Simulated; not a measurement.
Gas-phase electronic energies from the program, PBE0-D4/def2-TZVP geometries. CBS: MP2 limit from def2 TZ/QZ plus the TZ coupled-cluster correction, frozen cores. DFT in def2-TZVPP. Each species was taken in one conformer, which may not be the lowest.

Reaction (substitution at a C–C bond): `CC(N)CN` + `C#CNC` → `C#CN(C)CN` + `CCN`

```json
{"level": "PBE-D4", "ΔE (kJ/mol)": "8.7"}
{"level": "ωB97X-V", "ΔE (kJ/mol)": "11.4"}
{"level": "r2SCAN", "ΔE (kJ/mol)": "9.7"}
{"level": "MP2/def2-QZVPP", "ΔE (kJ/mol)": "11.5"}
```

Question: What does CCSD(T)/CBS give? (Best estimate.)

Answer: Computed: +13.0 kJ/mol. The listed levels differ from it by -4.3, -1.6, -3.3, -1.5 kJ/mol.

Largest T1 diagnostic among the species: 0.012.

CCSD(T)/CBS has its own doubt, a few kJ/mol and more with outer-core shells, so smaller differences from it don't rank the levels.

Wall-clock times of runs on species here: CCSD(T)/def2-TZVPP single point (4 runs), 19 s to 16 min each. They ran on 2 to 4 threads of Arm Neoverse V2 or Intel Xeon 6975P-C (where recorded). Some shared hosts; development build.
